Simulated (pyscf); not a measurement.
`[SiH3][CH]([Cl])[Cl]` → `[Cl][C][Cl]` [singlet] + `[SiH4]`, a 1,1-elimination (singlet surface; C–Si, C–H broken, H–Si formed). Single points on ωB97X-D3(BJ)/def2-SVP structures (PySCF, gas phase). MP2 and CC: frozen core, UHF for open shells. ΔMP2 is the change of the MP2 total energy from the triple- to the quadruple-zeta basis. Energies in kcal/mol from the reactant's lowest minimum found.

Small-basis levels: PySCF, no dispersion term, spherical d functions. AM1 to PM7: differences of heats of formation from MOPAC, which are fitted to 298 K values and so differ in kind from electronic energies by zero-point and thermal terms. Cost: rough CPU time at the saddle relative to B3LYP/6-31G*, from one job on a shared machine.

```
level                                barrier  reaction energy        cost
--------------------------------  ----------  ---------------  ----------
HF/STO-3G                         (withheld)           +102.7        0.04
HF/3-21G                               113.2            +98.7        0.07
PBE/6-31G*                              75.7            +76.7           2
B3LYP/STO-3G                           110.4            +98.3         0.5
B3LYP/LANL2DZ                           96.6            +86.4         0.6
B3LYP/6-311+G**                         80.4            +73.3           2
B3LYP/def2-SVP                    (withheld)            +74.4           1
AM1                                     78.4            +74.9           –
PM3                                     86.7            +86.7           –
CCSD(T)/def2-TZVPP + ΔMP2(QZVPP)  (withheld)            +77.3           –
```

Question: Fill in the missing entries.

Answer: 
- HF/STO-3G, barrier: 127.9
- B3LYP/def2-SVP, barrier: 80.7
- CCSD(T)/def2-TZVPP + ΔMP2(QZVPP), barrier: 82.4

Against the last row the barrier runs from -6.7 (PBE/6-31G*) to +45.5 kcal/mol (HF/STO-3G). At PBE/6-31G* this geometry lies under one side, so the entry may be no barrier of that level: it is a single point on another level's saddle. CCSD(T)/def2-TZVPP + ΔMP2(QZVPP) has limits of its own. On the reactant side the descent ends in a point that may be a rotor saddle (no frequency run), 3.0 kcal/mol over the lowest minimum found and 81.3 kcal/mol under the saddle at ωB97X-D3(BJ)/def2-TZVP. The same reactants have a lower exit, to H₃Si–CH•–Cl + Cl• (no saddle counted: cutting one bond costs +76.0 kcal/mol at ωB97M-D3(BJ)/def2-TZVP, against +81.4 kcal/mol here). H₃Si–CH(Cl)–Cl lies 85.7 kcal/mol over its isomer H₃C–SiH(Cl)–Cl (electronic energy, ωB97M-D3(BJ)/def2-TZVP). One saddle was located; it need not be the lowest between these sides. The CCSD(T) − MP2 part came from the unnamed code, without density fitting, on the same reference.
